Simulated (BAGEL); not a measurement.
**C6H12 (2,3-dimethyl-2-butene) at PBE0/6-31G(d) (density fitting with cc-pvqz-jkfit, spherical functions)**

What is the energy change on altering one bond length of C6H12 (2,3-dimethyl-2-butene) at PBE0/6-31G* (density fitting with cc-pvqz-jkfit, spherical functions)? 

Program for the calculation: BAGEL 1.2.2.

### 1 The molecule

C6H12: 18 atoms, total charge 0, spin state singlet. As SMILES, `CC(C)=C(C)C`. The shape is that of a PBE0-D4/def2-TZVP optimisation.

Some bond lengths: C1–C2 1.502 Å, C2–C3 1.502 Å, C2–C4 1.339 Å, C4–C5 1.502 Å, C4–C6 1.502 Å, C1–H7 1.091 Å, C1–H8 1.095 Å, C1–H9 1.096 Å, C3–H10 1.095 Å, C3–H11 1.096 Å, C3–H12 1.091 Å, C5–H13 1.096 Å, C5–H14 1.095 Å, C5–H15 1.091 Å, C6–H16 1.091 Å, C6–H17 1.096 Å. Some angles: C1–C2–C3 118.2°, C1–C2–C4 120.9°, C3–C2–C4 120.9°, C2–C4–C5 120.9°, C2–C4–C6 120.9°, C5–C4–C6 118.2°, C2–C1–H7 111.6°, C2–C1–H8 111.8°, C2–C1–H9 111.7°, C2–C3–H10 111.8°.

### 2 A single-point energy at PBE0/6-31G(d) (density fitting with cc-pvqz-jkfit, spherical functions)

Contents of dft.json:

```json
{ "bagel": [

{
  "title": "molecule",
  "basis": "6-31gs.json",
  "df_basis": "cc-pvqz-jkfit",
  "angstrom": true,
  "geometry": [
    { "atom": "C", "xyz": [       0.487660,      -1.567870,       1.020280 ] },
    { "atom": "C", "xyz": [       0.480240,      -0.466260,      -0.001000 ] },
    { "atom": "C", "xyz": [       1.583410,      -0.434410,      -1.020120 ] },
    { "atom": "C", "xyz": [      -0.482540,       0.463850,      -0.001450 ] },
    { "atom": "C", "xyz": [      -0.488370,       1.566930,      -1.021150 ] },
    { "atom": "C", "xyz": [      -1.583320,       0.434710,       1.020320 ] },
    { "atom": "H", "xyz": [       1.326050,      -2.249130,       0.870940 ] },
    { "atom": "H", "xyz": [      -0.431750,      -2.162240,       0.983540 ] },
    { "atom": "H", "xyz": [       0.559590,      -1.174900,       2.040520 ] },
    { "atom": "H", "xyz": [       2.145450,       0.505040,      -0.981280 ] },
    { "atom": "H", "xyz": [       1.195130,      -0.518830,      -2.041200 ] },
    { "atom": "H", "xyz": [       2.293050,      -1.248830,      -0.870300 ] },
    { "atom": "H", "xyz": [       0.416250,       2.181970,      -0.959170 ] },
    { "atom": "H", "xyz": [      -0.524470,       1.174800,      -2.043370 ] },
    { "atom": "H", "xyz": [      -1.345130,       2.229250,      -0.892270 ] },
    { "atom": "H", "xyz": [      -2.296830,       1.244900,       0.866020 ] },
    { "atom": "H", "xyz": [      -1.193210,       0.528510,       2.039920 ] },
    { "atom": "H", "xyz": [      -2.141230,      -0.507460,       0.989760 ] }
  ]
},

{
  "title": "ks",
  "xc_func": "pbe0"
},

{
  "title": "print",
  "file": "orbitals.molden",
  "orbitals": true
}

]}
```

The basis set 6-31G* is read from a file made from the Basis Set Exchange's data (not shown).

Started as:

```
$ BAGEL_NUM_THREADS=1 BAGEL dft.json > dft.out
```

Log:

```text
* using 1 threads per process

  ===============================================================
  ===============================================================

  *** Geometry ***

  { "atom" : "C", "xyz" : [      0.921544,     -2.962845,      1.928050 ] },
  { "atom" : "C", "xyz" : [      0.907522,     -0.881104,     -0.001890 ] },
  { "atom" : "C", "xyz" : [      2.992211,     -0.820916,     -1.927747 ] },
  { "atom" : "C", "xyz" : [     -0.911868,      0.876549,     -0.002740 ] },
  { "atom" : "C", "xyz" : [     -0.922886,      2.961069,     -1.929694 ] },
  { "atom" : "C", "xyz" : [     -2.992041,      0.821483,      1.928125 ] },
[... 10 lines of this table left out ...]
  { "atom" : "H", "xyz" : [     -2.254840,      0.998739,      3.854890 ] },
  { "atom" : "H", "xyz" : [     -4.046338,     -0.958960,      1.870375 ] },

  Number of auxiliary basis functions:     1248

  Since a DF basis is specified, we compute 2- and 3-index integrals:
    o Being stored without compression. Storage requirement is 0.116 GB

  Number of basis functions:      108
  Number of electrons      :       48

    * METHOD: MOLECULE                             2.68

  *** Kohn-Sham DFT ***

    * Removing 38326 points whose weight is below 1.00e-10
    * Grid points: 229982

  === Nuclear Repulsion ===
   243.4547463311

       - DIIS with orbital gradients will be used.

  === KS iteration (pbe0 / 6-31gs.json) ===
      0       -172.12455713          0.19422737           1.20
      1       -201.75557297          0.09842169           1.19
      2       -164.84690007          0.26653823           1.20
      3       -206.79330818          0.17901727           1.27
      4       -218.80622039          0.14662933           1.27
      5       -223.55194835          0.12422198           1.22
[... 15 lines of this table left out ...]
     21       -235.54654580          0.00000002           1.27
     22       -235.54654580          0.00000001           1.27
    * SCF iteration converged.

    * Permanent dipole moment:
           (   -0.001467,    -0.001459,    -0.001570) a.u.

    * METHOD: KS                                  30.75

    * METHOD: PRINT                                0.03

  ===============================================================
```

Run time: 34 s. Hardware: 1 thread of Arm Neoverse V1, shared host; peak memory 1.1 GiB.

### 3 The distorted shape, same level

Contents of calc.json:

```json
{ "bagel": [

{
  "title": "molecule",
  "basis": "6-31gs.json",
  "df_basis": "cc-pvqz-jkfit",
  "angstrom": true,
  "geometry": [
    { "atom": "C", "xyz": [    0.351967,   -1.660126,    1.010983 ] },
    { "atom": "C", "xyz": [    0.344547,   -0.558516,   -0.010297 ] },
    { "atom": "C", "xyz": [    1.447717,   -0.526666,   -1.029417 ] },
    { "atom": "C", "xyz": [   -0.618233,    0.371594,   -0.010747 ] },
    { "atom": "C", "xyz": [   -0.624063,    1.474674,   -1.030447 ] },
    { "atom": "C", "xyz": [   -1.719013,    0.342454,    1.011023 ] },
    { "atom": "H", "xyz": [    1.190357,   -2.341386,    0.861643 ] },
    { "atom": "H", "xyz": [   -0.567443,   -2.254496,    0.974243 ] },
    { "atom": "H", "xyz": [    0.423897,   -1.267156,    2.031223 ] },
    { "atom": "H", "xyz": [    2.009757,    0.412784,   -0.990577 ] },
    { "atom": "H", "xyz": [    1.059437,   -0.611086,   -2.050497 ] },
    { "atom": "H", "xyz": [    2.157357,   -1.341086,   -0.879597 ] },
    { "atom": "H", "xyz": [    0.416250,    2.181970,   -0.959170 ] },
    { "atom": "H", "xyz": [   -0.660163,    1.082544,   -2.052667 ] },
    { "atom": "H", "xyz": [   -1.480823,    2.136994,   -0.901567 ] },
    { "atom": "H", "xyz": [   -2.432523,    1.152644,    0.856723 ] },
    { "atom": "H", "xyz": [   -1.328903,    0.436254,    2.030623 ] },
    { "atom": "H", "xyz": [   -2.276923,   -0.599716,    0.980463 ] }
  ]
},
{
  "title": "ks",
  "xc_func": "pbe0"
},
{
  "title": "print",
  "file": "orbitals.molden",
  "orbitals": true
}

]}
```

The basis set 6-31G* is read from a file made from the Basis Set Exchange's data (not shown).

Started as:

```
$ BAGEL_NUM_THREADS=1 BAGEL calc.json > calc.out
```

Log:

```text
* using 1 threads per process

  ===============================================================
  ===============================================================

  *** Geometry ***

  { "atom" : "C", "xyz" : [      0.665121,     -3.137183,      1.910481 ] },
  { "atom" : "C", "xyz" : [      0.651099,     -1.055442,     -0.019459 ] },
  { "atom" : "C", "xyz" : [      2.735789,     -0.995254,     -1.945316 ] },
  { "atom" : "C", "xyz" : [     -1.168291,      0.702211,     -0.020309 ] },
  { "atom" : "C", "xyz" : [     -1.179308,      2.786730,     -1.947263 ] },
  { "atom" : "C", "xyz" : [     -3.248464,      0.647144,      1.910557 ] },
[... 10 lines of this table left out ...]
  { "atom" : "H", "xyz" : [     -2.511263,      0.824401,      3.837321 ] },
  { "atom" : "H", "xyz" : [     -4.302761,     -1.133299,      1.852807 ] },

  Number of auxiliary basis functions:     1248

  Since a DF basis is specified, we compute 2- and 3-index integrals:
    o Being stored without compression. Storage requirement is 0.116 GB

  Number of basis functions:      108
  Number of electrons      :       48

    * METHOD: MOLECULE                             2.67

  *** Kohn-Sham DFT ***

    * Removing 38105 points whose weight is below 1.00e-10
    * Grid points: 230203

  === Nuclear Repulsion ===
   242.8381075898

       - DIIS with orbital gradients will be used.

  === KS iteration (pbe0 / 6-31gs.json) ===
      0       -170.89284857          0.19754565           1.22
      1       -200.21236382          0.10011230           1.19
      2       -170.88866428          0.24271098           1.46
      3       -207.32832627          0.15267473           1.28
      4       -224.72358192          0.11558326           1.26
      5       -225.32511238          0.10635183           1.23
[... 15 lines of this table left out ...]
     21       -235.53507126          0.00000001           1.28
     22       -235.53507126          0.00000000           1.29
    * SCF iteration converged.

    * Permanent dipole moment:
           (    0.034260,     0.049859,    -0.011847) a.u.

    * METHOD: KS                                  30.94

    * METHOD: PRINT                                0.03

  ===============================================================
```

Run time: 34 s. Hardware: 1 thread of Arm Neoverse V1, shared host; peak memory 1.1 GiB.

### 4 Outcome

At PBE0/6-31G* (density fitting with cc-pvqz-jkfit, spherical functions):

```
                                                          quantity          value
                                         first shape: total energy  -235.54655 Eh
                                        first shape: dipole moment         0.01 D
                                          first shape: HOMO energy       -5.94 eV
                                          first shape: LUMO energy        1.07 eV
                                        first shape: HOMO–LUMO gap        7.02 eV
                                     distorted shape: total energy  -235.53507 Eh
                                    distorted shape: dipole moment         0.16 D
                                      distorted shape: HOMO energy       -5.96 eV
                                      distorted shape: LUMO energy        0.96 eV
                                    distorted shape: HOMO–LUMO gap        6.92 eV
energy change with the C5–H13 bond stretched from 1.096 to 1.260 Å       0.312 eV
```

With the C5–H13 bond stretched from 1.096 to 1.260 Å the energy rises by 0.31 eV (30.1 kJ/mol). The first shape isn't relaxed at this level, so the change isn't measured from a minimum.
